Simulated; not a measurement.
## Molecular dynamics of CH₄O₂S

input.yaml

```yaml
crystal:
  periodic: [false, false, false]
  atoms:
    - { symbol: S, position_ang: [0.537416, 0.223557, -2.609083] }
    - { symbol: H, position_ang: [1.878767, 0.285917, -2.149821] }
    - { symbol: H, position_ang: [0.282949, -0.764346, -1.587643] }
    - { symbol: O, position_ang: [0.273251, 0.131619, 2.287264] }
    - { symbol: C, position_ang: [-0.348985, 0.064209, 1.077684] }
    - { symbol: O, position_ang: [-0.408902, -0.950733, 0.375605] }
    - { symbol: H, position_ang: [0.452021, -0.748937, 2.783525] }
    - { symbol: H, position_ang: [-0.699253, 1.163683, 0.846284] }
basis:
  gaussian: { orbitals: def2-SVP }
hamiltonian:
  xc: revpbe
  dispersion: d4
md:
  timestep: 0.5
  n_steps: 100
  ensemble: nvt_langevin
  temperature: 400.0
  initial_velocities: maxwell_boltzmann
  seed: 663911
  friction: 0.02
scf:
  lower_state_search: "off"
```

Command:

```bash
$ dft run input.yaml --threads 1 --pin off --max-ram 2048MiB --backend cpu --events-out ev --progress --plain --runs-dir out
```

It goes on from the last frame of an earlier run, with new velocities.

Output, in part (step lines, the closing report, with atoms numbered from 0):

```
md step     0: t =     0.00 fs  T =   350.0 K  F+E_penalty+E_count = -16020.94558128 eV  E_kin = 0.361928 eV  (17 SCF iters)
[... lines left out ...]
Total energy: -16020.79922154 eV, -588.7535121038 hartree
Atom 0 at     0.296284     0.181759    -2.511221 Å, force    -0.067695    -0.595838     1.310933 eV/Å
Atom 1 at     0.693482     1.370454    -2.037719 Å, force     0.229977     0.687513    -0.122022 eV/Å
Atom 2 at     0.263155    -0.234025    -1.140775 Å, force    -0.055720    -0.011580    -1.963906 eV/Å
Atom 3 at     0.441947     0.207364     2.123575 Å, force    -1.674148     2.300631    -1.509418 eV/Å
Atom 4 at    -0.285474    -0.042746     0.978443 Å, force     1.313902     2.205871     2.014608 eV/Å
Atom 5 at    -0.355133    -1.047631     0.350313 Å, force    -0.300239    -2.035812    -0.320669 eV/Å
Atom 6 at     0.748390    -0.547308     2.566927 Å, force     1.028266    -2.755042     1.010513 eV/Å
Atom 7 at    -0.667651     0.959966     0.704728 Å, force    -0.474343     0.204257    -0.420039 eV/Å
Dipole moment:     0.096442     0.146290     0.744671 e Å
```

The steps, from the saved trajectory:

```
time (fs)  T (K)  potential energy less start (eV)
      0.0    350                             0.000
      1.5    507                            -0.120
      3.0    644                            -0.150
      4.5    637                            -0.195
      6.0    685                            -0.217
      7.5    649                            -0.166
      9.0    623                            -0.105
     10.5    573                            -0.031
     12.0    494                             0.044
     13.5    549                            -0.039
     15.0    665                            -0.169
     16.5    651                            -0.166
     18.0    579                            -0.124
     19.5    607                            -0.127
     21.0    509                            -0.022
     22.5    424                             0.102
     24.0    505                             0.049
     25.5    425                             0.130
     27.0    385                             0.125
     28.5    531                            -0.046
     30.0    528                            -0.088
     31.5    488                            -0.063
     33.0    513                            -0.103
     34.5    466                             0.016
     36.0    282                             0.125
     37.5    292                             0.130
     39.0    342                             0.125
     40.5    308                             0.142
     42.0    467                            -0.004
     43.5    395                            -0.009
     45.0    377                             0.082
     46.5    374                             0.060
     48.0    349                             0.045
     49.5    279                             0.138
```

All steps were run. A run of 0.05 ps of so small a system gives no equilibrium averages.

The same pairs are bonded in the first frame and the last. Pairs count as bonded within 1.25 times the sum of covalent radii (0.12 Å more for H–H).

Last frame:

```xyz
8
Properties=species:S:1:pos:R:3
S 0.296 0.182 -2.511
H 0.694 1.371 -2.038
H 0.263 -0.234 -1.141
O 0.442 0.207 2.124
C -0.285 -0.043 0.978
O -0.355 -1.048 0.350
H 0.748 -0.547 2.567
H -0.668 0.960 0.705
```

The run took 4.1 min on 1 thread of Intel(R) Xeon(R) Processor @ 2.50GHz (Skylake/Cascade Lake), with other jobs on the host, peak memory 0.11 GiB.
